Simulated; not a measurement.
HgI$_{2}$ in space group P4_2/nmc (No. 137; Hg on 2b, I on 4d), the unnamed program at the LDA level (PAW), all energies at zero smearing, with the estimated change up to a 700 eV cutoff added, with one set of potentials and settings (totals compare only within such a set). Cell of 6 atoms (2 Hg, 4 I): -56469.863 eV.

```json
[
 {"element": "Hg", "reference phase": "C2/m, 1 atoms in the cell", "E (eV/atom)": "-13522.4424"},
 {"element": "I", "reference phase": "Cmce, 4 atoms in the cell", "E (eV/atom)": "-7355.8618"}
]
```

Formation energy per atom, worked out: (-56469.863 − 2×(-13522.4424) − 4×(-7355.8618))/6 = -0.255 eV/atom (-25 kJ per mol of atoms), at 0 K, without zero-point energy or fitted corrections.

Measured, for comparison: ΔH_f (eV/atom) -0.36 [room temperature; 298 K; as given in CRC Handbook of Chemistry and Physics, Standard Thermodynamic Properties of Chemical Substances] against -0.26. The calculation is for a static lattice.

The workflow started from a Materials Project entry (that database holds measured and hypothetical structures alike); the Crystallography Open Database files this formula in space group No. 137, but the cells were not matched. Whether it is the stable phase at ambient conditions was not checked. The LDA relaxation kept the symmetry of its start; of distortions, only those at the zone centre were tested. A crystal of weakly bound layers computed without a dispersion correction: the cell and the soft elastic constants depend strongly on that. The references are the lowest solids computed at this level, not always the standard phases. Spin–orbit coupling is left out wherever it is not named.

Potentials: the later of the program's two PAW sets.
